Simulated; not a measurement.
`F/C=C/C(F)F` + H₂S → `F/C=C\S` + `FCF` at 500 K and 1 bar (substitution at a C–C bond).

Calculated with an electronic-structure code (gas phase, PBE0-D4/def2-TZVP geometries, no zero-point term in ΔE). CCSD(T)/CBS adds triple-zeta CCSD(T) − MP2 to the extrapolated MP2 energy (def2 sets, frozen cores). This one scheme is used for every species. Double bonds are as drawn, so ΔE can hold a change between cis and trans. Each species was taken in one conformer, which may not be the lowest.

```json
{"species": "`F/C=C/C(F)F`", "CCSD(T)/CBS energy (Eh)": "-415.29931", "H − E (kJ/mol)": "192.3", "S (J/(mol·K))": "377.0"}
{"species": "H₂S", "CCSD(T)/CBS energy (Eh)": "-398.97279", "H − E (kJ/mol)": "57.0", "S (J/(mol·K))": "224.0"}
{"species": "`F/C=C\\S`", "CCSD(T)/CBS energy (Eh)": "-575.43795", "H − E (kJ/mol)": "148.2", "S (J/(mol·K))": "335.7"}
{"species": "`FCF`", "CCSD(T)/CBS energy (Eh)": "-238.82660", "H − E (kJ/mol)": "107.3", "S (J/(mol·K))": "272.2"}
```

H − E and S are ideal-gas, rigid-rotor, harmonic terms from PBE0-D4/def2-TZVP, for one conformer and one mirror image of each species. 1 Eh = 2625.50 kJ/mol, R = 8.31446 J/(mol·K).

Q: By hand: ΔE, ΔH, ΔS and ΔG.

A: ΔE = (-575.43795) + (-238.82660) − (-415.29931) − (-398.97279) = 0.00755 Eh = 19.8 kJ/mol. Δ(H − E) = 148.2 + 107.3 − 192.3 − 57.0 = 6.2, so ΔH = 26.0 kJ/mol. ΔS = 335.7 + 272.2 − 377.0 − 224.0 = 6.9 J/(mol·K). ΔG = 26.0 − 500 × (6.9)/1000 = 22.6 kJ/mol.

Q: By hand: the equilibrium constant, and the temperature at which ΔG would vanish if ΔH and ΔS stayed fixed.

A: log₁₀ K = −ΔG/(RT ln 10) = -2.4. ΔG = 0 at ΔH/ΔS = 3768 K, far beyond where these terms or the molecules hold.

The number of gas molecules stays the same, so ΔS is small and ΔH decides. A doubt of 5 kJ/mol in ΔE shifts log₁₀ K by 0.5 here. Other conformers and mirror images would add mixing entropy, several J/(mol·K) or more a flexible species. These are equilibria of isolated gas molecules and say nothing of rates. Largest T1 diagnostic: 0.013 (customary marks: 0.02 for closed shells, 0.045 for open ones).

Wall-clock times of runs on species here (3 to 9 atoms): PBE0-D4/def2-TZVP relaxation (4 runs), 0.6 to 17 s each; PBE0-D4/def2-TZVP vibrational analysis (4 runs), 2.9 to 81 s each. They ran on 2 to 4 threads of Arm Neoverse V2 (where recorded). Some hosts were shared, so the times are rough. The program was a development build.
